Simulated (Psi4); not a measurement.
# HF/cc-pV(T+d)Z (sweep point 4) run of PNH4 (SMILES N=[PH3])

Aim: the vertical singlet–triplet gap of PNH4 at HF/cc-pV(T+d)Z (sweep point 4), from 2 runs. The job is set up through a Python script.

Program for the calculation: Psi4 1.11.

## (1) The molecule

PNH4: 6 atoms, total charge 0, spin state singlet. As SMILES, `N=[PH3]`. The shape is that of a GFN2-xTB optimisation.

Bond lengths: N1–P2 1.541 Å, N1–H3 1.008 Å, P2–H4 1.400 Å, P2–H5 1.400 Å, P2–H6 1.376 Å. Angles: N1–P2–H4 122.7°, N1–P2–H5 122.7°, N1–P2–H6 107.3°, P2–N1–H3 115.5°, H4–P2–H5 97.9°, H4–P2–H6 101.3°, H5–P2–H6 101.2°.

## (2) A single-point energy at HF/cc-pV(T+d)Z (sweep point 4)

The input, h4np.py:

```python
import psi4

psi4.set_memory('1600 MB')
psi4.set_num_threads(1)
psi4.core.set_output_file('output.dat', False)

mol = psi4.geometry("""
0 1
N      0.614450    -0.712610     0.868100
P     -0.156770     0.225050    -0.081540
H      1.035260    -1.519270     0.433750
H     -1.299680    -0.179570    -0.781270
H      0.465280     0.930830    -1.118320
H     -0.658550     1.255570     0.679280
symmetry c1
""")

psi4.set_options({
    'basis': 'cc-pV(T+d)Z',
    'puream': True,
    'scf_type': 'pk',
})

E, wfn = psi4.energy('scf', return_wfn=True)
print(f'total energy {E:.8f} hartree = {E * 27.211386:.5f} eV')
```

On the command line:

```console
$ python h4np.py
```

output.dat:

```text
[...]
  Running in c1 symmetry.
[...]
  Nuclear repulsion =   66.191009531758780
[...]
  Multiplicity = 1
[...]
  Nalpha       = 13
  Nbeta        = 13
[...]
    Number of basis functions: 125
[...]
   @RHF iter   1:  -397.35056042911498   -9.18697e-02   4.40670e-03 DIIS/ADIIS
[...]
   @RHF iter   8:  -397.51025625124061   -1.12565e-07   4.38760e-07 DIIS
[...]
    Orbital Energies [Eh]
    ---------------------
    Doubly Occupied:
       1A    -80.002994     2A    -15.489057     3A     -7.539386
       4A     -5.435984     5A     -5.435467     6A     -5.434412
       7A     -1.122099     8A     -0.847608     9A     -0.627573
      10A     -0.580434    11A     -0.558681    12A     -0.409533
      13A     -0.365233
[...]
  @RHF Final Energy:  -397.51025625124061
   => Energetics <=
    Nuclear Repulsion Energy =             66.1910095317587803
    One-Electron Energy =                -679.7056567620609258
    Two-Electron Energy =                 216.0043909790614691
    Total Energy =                       -397.5102562512406621
[...]
 Multipole Moments:
 ------------------------------------------------------------------------------------
     Multipole            Electronic (a.u.)      Nuclear  (a.u.)        Total (a.u.)
 ------------------------------------------------------------------------------------
 L = 1.  Multiply by 2.5417464519 to convert [e a0] to [Debye]
 Dipole X            :         -0.0076932           -0.4762264           -0.4839196
 Dipole Y            :          0.0357765            0.3972499            0.4330264
 Dipole Z            :          0.0804219           -1.1746566           -1.0942347
 Magnitude           :                                                    1.2724149
[...]
```

Standard output:

```text
total energy -397.51025625 hartree = -10816.80502 eV
```

Wall time 13 s (1 thread of Intel Xeon Platinum 8259CL at 2.50GHz (Skylake/Cascade Lake), shared host); peak memory 0.86 GiB.

## (3) The triplet at the same level

The input, job.py:

```python
import psi4

psi4.set_memory('1600 MB')
psi4.set_num_threads(1)
psi4.core.set_output_file('psi4.out', False)

mol = psi4.geometry("""
0 3
N      0.614450    -0.712610     0.868100
P     -0.156770     0.225050    -0.081540
H      1.035260    -1.519270     0.433750
H     -1.299680    -0.179570    -0.781270
H      0.465280     0.930830    -1.118320
H     -0.658550     1.255570     0.679280
symmetry c1
""")

options = {'basis': 'cc-pV(T+d)Z', 'reference': 'uhf', 'puream': True, 'scf_type': 'pk', 'maxiter': 150}
psi4.set_options(options)

e_tot, wfn = psi4.energy('scf', molecule=mol, return_wfn=True)
print(f'total energy {e_tot:.8f} hartree = {e_tot * 27.211386:.5f} eV')
```

On the command line:

```console
$ python job.py
```

psi4.out:

```text
[...]
  Running in c1 symmetry.
[...]
  Nuclear repulsion =   66.191009531758780
[...]
  Multiplicity = 3
[...]
  Nalpha       = 14
  Nbeta        = 12
[...]
    Number of basis functions: 125
[...]
   @UHF iter   1:  -397.19638062994079    6.23101e-02   3.36873e-03 DIIS/ADIIS
[...]
   @UHF iter  13:  -397.34787497128156   -1.72614e-07   6.43517e-07 DIIS
[...]
   @S^2 Observed:                2.015760115E+00
[...]
    Orbital Energies [Eh]
    ---------------------
    Alpha Occupied:
       1A    -79.992251     2A    -15.601831     3A     -7.530817
       4A     -5.428193     5A     -5.426337     6A     -5.426245
       7A     -1.262957     8A     -0.876785     9A     -0.700091
      10A     -0.624026    11A     -0.603745    12A     -0.503458
      13A     -0.502032    14A     -0.145565
    Alpha Virtual:
      15A      0.133238    16A      0.162190    17A      0.185624
      18A      0.186546    19A      0.288739    20A      0.295022
      21A      0.379146    22A      0.403929    23A      0.422374
      24A      0.439804    25A      0.459567    26A      0.505812
[...]
  @UHF Final Energy:  -397.34787497128156
   => Energetics <=
    Nuclear Repulsion Energy =             66.1910095317587803
    One-Electron Energy =                -678.9055445556969062
    Two-Electron Energy =                 215.3666600526565276
    Total Energy =                       -397.3478749712815556
  UHF NO Occupations:
  HONO-2 :   12  A 1.9971668
  HONO-1 :   13  A 1.0000000
[...]
 Multipole Moments:
 ------------------------------------------------------------------------------------
     Multipole            Electronic (a.u.)      Nuclear  (a.u.)        Total (a.u.)
 ------------------------------------------------------------------------------------
 L = 1.  Multiply by 2.5417464519 to convert [e a0] to [Debye]
 Dipole X            :          0.4975171           -0.4762264            0.0212907
 Dipole Y            :         -0.4564987            0.3972499           -0.0592488
 Dipole Z            :          1.1033348           -1.1746566           -0.0713218
 Magnitude           :                                                    0.0951342
[...]
```

Standard output:

```text
total energy -397.34787497 hartree = -10812.38640 eV
```

Run time: 14 s. Hardware: 1 thread of Intel Xeon Platinum 8259CL at 2.50GHz (Skylake/Cascade Lake), shared host; peak memory 0.86 GiB.

## (4) Results

Level: HF/cc-pV(T+d)Z (sweep point 4).

| quantity | value |
| --- | --- |
| singlet: total energy | -397.51026 Eh |
| singlet: dipole moment | 3.23 D |
| singlet: HOMO energy | -9.94 eV |
| singlet: LUMO energy | 3.54 eV |
| singlet: HOMO–LUMO gap | 13.48 eV |
| triplet: total energy | -397.34787 Eh |
| triplet: dipole moment | 0.24 D |
| triplet: HOMO energy (highest over α and β) | -3.96 eV |
| triplet: LUMO energy (lowest over α and β) | 0.70 eV |
| triplet: ⟨S²⟩ | 2.016 |
| vertical energy of the triplet above the singlet | 4.419 eV |

What this shows: At this shape the triplet lies 4.42 eV (102 kcal/mol) above the singlet.
